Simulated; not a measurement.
The input, for the program:

```yaml
crystal:
  periodic: [false, false, false]
  atoms:
    - {symbol: C, position_ang: [0.000000, 0.000000, 0.000000]}
    - {symbol: P, position_ang: [0.000000, 0.000000, 0.820101]}
basis:
  gaussian: {orbitals: 6-31G}
magnetization: {spin_polarized: true, initial_magnetization: 3}
hamiltonian: {xc: hf}
output: {orbitals: {seedname: orbitals}}
```

```sh
$ dft run in.yaml --threads 1 --pin off --events-out ev --progress --plain --max-ram 2393MiB
```

Task: How does this run end?

Result: Converged. The input was made wrong on purpose (coordinates in the wrong unit), so the run isn't a sound calculation of what was asked.
```
273 factors; integrals over basis functions are off by at most 2.3e-5 eV
mean field evaluation 1: about -10219.7570 eV, gradient 2.3e1 eV
mean field evaluation 2: about -10219.7966 eV, gradient 2.3e1 eV
mean field evaluation 4: about -10222.8028 eV, gradient 1.8e0 eV
mean field evaluation 8: about -10222.8544 eV, gradient 2.4e-4 eV
mean field evaluation 16: about -10214.3996 eV, gradient 1.8e1 eV
mean field -10222.85443709 eV, -375.6829712635 hartree, gradient 5.1e-5 eV, S^2 3.760266; 0 other end points of the search recorded, 0 dependent functions left out
reference -10222.85443709 eV, -375.6829712635 hartree; 12, 9 occupied and 10, 13 virtual orbitals, 273 factors
Total energy: -10222.85443709 eV, -375.6829712635 hartree
```

Run time: the run behind this (2 atoms in its input) took 0.15 s on one thread of AMD EPYC 7B13. The host was shared, and the program was a development build.
